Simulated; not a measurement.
Input file:

```yaml
crystal:
  periodic: [false, false, false]
  atoms:
    - {symbol: Si, position_ang: [0.000000, 0.000000, 0.249400]}
    - {symbol: Be, position_ang: [0.000000, 0.000000, -1.829800]}
    - {symbol: H, position_ang: [0.000000, 0.000000, 1.580400]}
basis:
  gaussian: {orbitals: 6-31G, point_charges: [{charge: -0.50, position_ang: [4.794, 0.475, -0.204]}]}
magnetization: {spin_polarized: false, initial_magnetization: 3}
correlation: {method: ccsd, electrons: valence}
```

```sh
$ dft run in.yaml --threads 1 --pin off --events-out ev --progress --plain --max-ram 2393MiB
```

Log:

```
297 factors; integrals over basis functions are off by at most 2.2e-4 eV
mean field evaluation 1: about -8270.8237 eV, gradient 7.2e0 eV
mean field evaluation 2: about -8270.8299 eV, gradient 7.2e0 eV
mean field evaluation 4: about -8271.9399 eV, gradient 1.0e0 eV
mean field evaluation 8: about -8271.9691 eV, gradient 1.9e-3 eV
mean field evaluation 16: about -8268.0546 eV, gradient 4.8e0 eV
mean field evaluation 32: about -8268.2606 eV, gradient 4.5e-4 eV
mean field evaluation 64: about -8268.2411 eV, gradient 1.1e-3 eV
mean field -8271.96914753 eV, -303.9892592296 hartree, gradient 3.9e-6 eV, S^2 3.750000; 0 other end points of the search recorded, 0 dependent functions left out
5 core orbitals not correlated, not the lowest: weight in the atoms' cores, before any rotation towards them, 1.000 or more for the frozen orbitals, at most 0.000 for the correlated occupied ones
reference -8271.96914753 eV, -303.9892592296 hartree; 6, 3 occupied and 13, 16 virtual orbitals, 297 factors
second order -1.13364121 eV of doubles, -0.06902044 eV of singles
cycle   1  -1.51428664 eV  change   -3.1e-1 eV  update   6.0e-2
cycle   2  -1.69126677 eV  change   -1.8e-1 eV  update   2.9e-2
cycle   3  -1.70343564 eV  change   -1.2e-2 eV  update   9.6e-3
cycle   4  -1.70693527 eV  change   -3.5e-3 eV  update   3.4e-3
cycle   5  -1.70741782 eV  change   -4.8e-4 eV  update   1.4e-3
cycle   6  -1.70706758 eV  change    3.5e-4 eV  update   5.1e-4
cycle   7  -1.70734000 eV  change   -2.7e-4 eV  update   2.1e-4
cycle   8  -1.70738807 eV  change   -4.8e-5 eV  update   7.7e-5
cycle   9  -1.70735212 eV  change    3.6e-5 eV  update   2.7e-5
cycle  10  -1.70736780 eV  change   -1.6e-5 eV  update   9.5e-6
cycle  11  -1.70736943 eV  change   -1.6e-6 eV  update   3.4e-6
Total energy: -8273.67651696 eV, -304.0520038988 hartree
```

Ran on 1 thread of Arm Neoverse V1, shared host: 0.39 s wall, 0.06 GiB peak host memory.
